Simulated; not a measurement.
`C=C(F)C(=N)O` + NH₃ → `N=C(N)O` + `C=CF`  (substitution at a C–C bond)

Calculated with an electronic-structure code (gas phase, PBE0-D4/def2-TZVP geometries, no zero-point term in ΔE). CCSD(T)/CBS adds triple-zeta CCSD(T) − MP2 to the extrapolated MP2 energy (def2 sets, frozen cores). This one scheme is used for every species. DFT in def2-TZVPP. B3LYP here is the variant with VWN-RPA as its local correlation; programs differ in this. Each species was taken in one conformer, which may not be the lowest.

CCSD(T)/CBS gives +0.2 kcal/mol.

Task: Another level gave -1.4 kcal/mol. Which?
A. PBE/def2-TZVPP
B. CCSD(T)/def2-TZVPP
C. B3LYP/def2-TZVPP
D. HF/def2-TZVPP

Result: A. PBE -1.4, CCSD(T)/def2-TZVPP 0.3, B3LYP -2.5, HF/def2-TZVPP -5.2 kcal/mol.

Largest T1 diagnostic among the species: 0.014.

The D4 term adds +1.2 kcal/mol with B3LYP and +0.7 kcal/mol with PBE0; it sums over pairs of atoms, weighted by their polarisabilities, and B3LYP, whose exchange is more repulsive, gets the larger term. In def2-TZVPP, CCSD(T) changes the Hartree–Fock value by +5.5 kcal/mol (the triples alone add +1.0 kcal/mol) and MP2 changes it by +5.5 kcal/mol. From PBE to PBE0 (25 % exact exchange), in def2-TZVPP and without D4, ΔE moves by −0.8 kcal/mol.

CCSD(T)/CBS has its own doubt, a few kJ/mol and more with outer-core shells, so smaller differences from it don't rank the levels.

Wall-clock times of runs on species here (4 to 10 atoms): PBE0-D4/def2-TZVPP single point (4 runs), 0.46 to 2 s each on 2 to 4 threads; PBE0-D4/def2-TZVP vibrational analysis (3 runs), 7.5 to 64 s each on 2 threads. They ran on AMD EPYC 7R13 or Arm Neoverse V2 (where recorded). Some hosts were shared, and the program was a development build.
